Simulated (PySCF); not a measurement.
Molecule: `InChI=1S/C4H11N/c1-4(2,3)5/h5H2,1-3H3`.

Geometry:
```json
{"atom": "C1", "x (Å)": "-0.189", "y (Å)": "0.495", "z (Å)": "-1.349"}
{"atom": "C2", "x (Å)": "-0.097", "y (Å)": "-0.045", "z (Å)": "0.084"}
{"atom": "C3", "x (Å)": "0.783", "y (Å)": "-1.293", "z (Å)": "0.111"}
{"atom": "C4", "x (Å)": "0.494", "y (Å)": "1.025", "z (Å)": "1.001"}
{"atom": "N5", "x (Å)": "-1.403", "y (Å)": "-0.416", "z (Å)": "0.625"}
{"atom": "H6", "x (Å)": "0.800", "y (Å)": "0.768", "z (Å)": "-1.752"}
{"atom": "H7", "x (Å)": "-0.827", "y (Å)": "1.393", "z (Å)": "-1.386"}
{"atom": "H8", "x (Å)": "-0.629", "y (Å)": "-0.260", "z (Å)": "-2.022"}
{"atom": "H9", "x (Å)": "0.839", "y (Å)": "-1.697", "z (Å)": "1.132"}
{"atom": "H10", "x (Å)": "1.803", "y (Å)": "-1.071", "z (Å)": "-0.239"}
{"atom": "H11", "x (Å)": "0.369", "y (Å)": "-2.079", "z (Å)": "-0.543"}
{"atom": "H12", "x (Å)": "0.563", "y (Å)": "0.647", "z (Å)": "2.031"}
{"atom": "H13", "x (Å)": "-0.142", "y (Å)": "1.926", "z (Å)": "1.011"}
{"atom": "H14", "x (Å)": "1.497", "y (Å)": "1.329", "z (Å)": "0.665"}
{"atom": "H15", "x (Å)": "-2.024", "y (Å)": "0.392", "z (Å)": "0.607"}
{"atom": "H16", "x (Å)": "-1.837", "y (Å)": "-1.116", "z (Å)": "0.025"}
```

Geometry PBE0-D3(BJ)/def2-SVP throughout; GIAO in PySCF 2.14.0 with density-fitted response routines, gas phase, one conformer, non-relativistic; equivalent atoms averaged; functional PBE0.

(1) How do the shifts δ (against TMS, NH3 at the same level) depend on the basis set? (ppm; last column core-seconds on shared hosts with different chips, so compare them loosely)

(2) Which nucleus moves most, in ppm?

(3) Taking the largest basis, cc-pVTZ (304 functions), as the yardstick, rank the others by their worst heavy-atom deviation.

Answers

(1) 
| basis set | functions | C2 | C1/C3/C4 | N5 | H6/H7/H8/H9/H10/H11/H12/H13/H14 | H15/H16 | core-s |
| --- | --- | --- | --- | --- | --- | --- | --- |
| STO-3G | 36 | 46.6 | 26.6 | 24.4 | 0.84 | -0.44 | 2.9 |
| 6-31G | 67 | 44.7 | 33.6 | 58.9 | 1.31 | 0.19 | 5.6 |
| pcSseg-0 | 67 | 46.5 | 36.8 | 66.4 | 1.32 | -0.38 | 4.2 |
| 6-31G* | 92 | 43.6 | 32.1 | 56.3 | 1.12 | 0.08 | 7.7 |
| def2-SVP | 125 | 43.5 | 33.1 | 62.4 | 1.00 | -0.06 | 11 |
| cc-pVDZ | 125 | 47.5 | 33.8 | 64.9 | 1.04 | -0.05 | 9.3 |
| pcSseg-1 | 140 | 46.3 | 34.1 | 74.4 | 1.07 | 0.25 | 12 |
| 6-311+G(2d,p) | 201 | 47.3 | 32.8 | 70.6 | 1.00 | 0.12 | 20 |
| aug-cc-pVDZ | 214 | 47.4 | 32.4 | 68.4 | 1.10 | 0.30 | 21 |
| def2-TZVP | 221 | 48.2 | 33.7 | 72.9 | 1.03 | 0.10 | 24 |
| IGLO-III | 285 | 49.1 | 34.4 | 72.6 | 1.02 | 0.27 | 32 |
| cc-pVTZ | 304 | 48.0 | 33.5 | 72.8 | 1.02 | 0.16 | 37 |

(2) N5 (amine nitrogen): from 24.4 ppm with STO-3G to 74.4 ppm with pcSseg-1. The smallest spread is 0.47 ppm, at H6/H7/H8/H9/H10/H11/H12/H13/H14. Proton shifts span only some 12 ppm, so a few tenths of a ppm matter as much there as several ppm in carbon.

(3) def2-TZVP 0.2 ppm (221 functions), IGLO-III 1.1 ppm (285 functions), pcSseg-1 1.7 ppm (140 functions), 6-311+G(2d,p) 2.2 ppm (201 functions), aug-cc-pVDZ 4.3 ppm (214 functions), pcSseg-0 6.4 ppm (67 functions), cc-pVDZ 7.9 ppm (125 functions), def2-SVP 10.4 ppm (125 functions), 6-31G 13.8 ppm (67 functions), 6-31G* 16.5 ppm (92 functions), STO-3G 48.4 ppm (36 functions).

A small basis that lands close on one nucleus may do so by chance; judge by the trend and by all nuclei.

Hardware for the timed runs behind this: one thread of Arm Neoverse V1 (where recorded). Some machines were shared with other jobs.
